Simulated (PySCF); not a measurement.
# Telling isomers of C5H8 apart by NMR

How the numbers were obtained: geometry: PBE0-D3(BJ)/def2-SVP, B3LYP/pcJ-1 coupling constants (spin–dipole term left out of most H,H and C,H couplings), shieldings: GIAO PBE0/pcSseg-1, in PySCF (a single conformation, non-relativistic Hamiltonian, averaged over atoms made equivalent by symmetry, fast rotation or ring inversion, in vacuum).

Referencing at the same level of theory: 1H, 13C vs TMS. Multiplet labels drop J under 1 Hz and among equivalent protons, and merge close values. Unscaled 3J(H,H) run several per cent high. Vicinal couplings that depend on rotamer populations or ring flexing (ring, CH–CH, X–H and H–F types) are those of the one conformer. Shifts are as computed. Against solution values, carbons near 30 ppm lie about +2 ppm off and those near 130 ppm about +5 ppm. Of 1211 compounds with measured shifts, 218 miss one by over three times the rms of a fit or turn the order of signals round; such compounds aren't used in these exercises. Across acyclic CH2–CH2 and CH–CH2 bonds, 3J(H,H) assumes equally populated rotamers.

(1) Tabulate the signals of `C#CCCC`, `C=C1CCC1`, `C=CCC=C`, `C=C/C=C\C` and their relative energies.

(2) What is the quickest way to tell C=CCC=C from C=C/C=C\C?

(3) What is the quickest way to tell C#CCCC from C=C1CCC1?

(4) What is the quickest way to tell C#CCCC from C=CCC=C?

Results:

(1) 
```tsv
SMILES	carbon types	δC	δH	E rel. (kcal/mol)
C#CCCC	1×C 1×CH 2×CH2 1×CH3	87.3, 73.8, 26.4, 23.0, 16.1	1.96 (td, 2H), 1.79 (t, 1H), 1.46 (sext, 2H), 0.93 (t, 3H)	17.2
C=C1CCC1	1×C 4×CH2	158.5, 113.4, 33.6, 17.8	5.14 (quint, 2H), 2.68 (m, 4H), 1.82 (m, 2H)	5.7
C=CCC=C	2×CH 3×CH2	147.0, 123.5, 45.1	5.84 (ddt, 2H), 5.38 (dq, 2H), 5.27 (ddt, 2H), 2.76 (t of quint, 2H)	6.9
C=C/C=C\C	3×CH 1×CH2 1×CH3	139.2, 137.6, 136.0, 124.2, 16.1	6.85 (m, 1H), 6.09 (tqd, 1H), 5.60 (dqq, 1H), 5.39 (d of d of quint, 1H), 5.36 (d of sext of d, 1H), 1.87 (ddt, 3H)	0.0
```

Energies are electronic energies at PBE0/pcSseg-1 on these geometries, without zero-point or thermal terms, each for the one conformer computed, which needn't be the lowest.

(2) Count the carbon signals: 3 against 5. The first has an allylic sp3 CH2 at 45.1 ppm, the second an allylic methyl carbon (CH3) at 16.1 ppm. Their most deshielded carbons lie at 147.0 and 139.2 ppm. In the proton spectra the most deshielded non-exchanging signals are 5.84 (ddt, J = 17.9, 11.1, 8.5 Hz, 2H) and 6.85 (m, 1H).

(3) Count the carbon signals: 5 against 4. The first has an alkyne carbon (C) at 87.3 ppm, the second a fully substituted alkene carbon (C) at 158.5 ppm. In the proton spectra the most deshielded non-exchanging signals are 1.96 (td, J = 8.1, 4.1 Hz, 2H) and 5.14 (quint, J = 3.3 Hz, 2H).

(4) Count the carbon signals: 5 against 3. The first has an alkyne carbon (C) at 87.3 ppm, the second an alkene CH at 147.0 ppm. In the proton spectra the most deshielded non-exchanging signals are 1.96 (td, J = 8.1, 4.1 Hz, 2H) and 5.84 (ddt, J = 17.9, 11.1, 8.5 Hz, 2H).

Wall time of the runs with 13 atoms in the input: PBE0/pcSseg-1 NMR shielding (4 runs), 6.5 to 13 s each; B3LYP/pcJ-1 indirect spin-spin coupling (4 runs), 16 to 33 s each. They ran on one thread of Intel Xeon Platinum 8488C (where recorded). This isn't a like-for-like benchmark. Some hosts were shared with other jobs, which can slow a run.
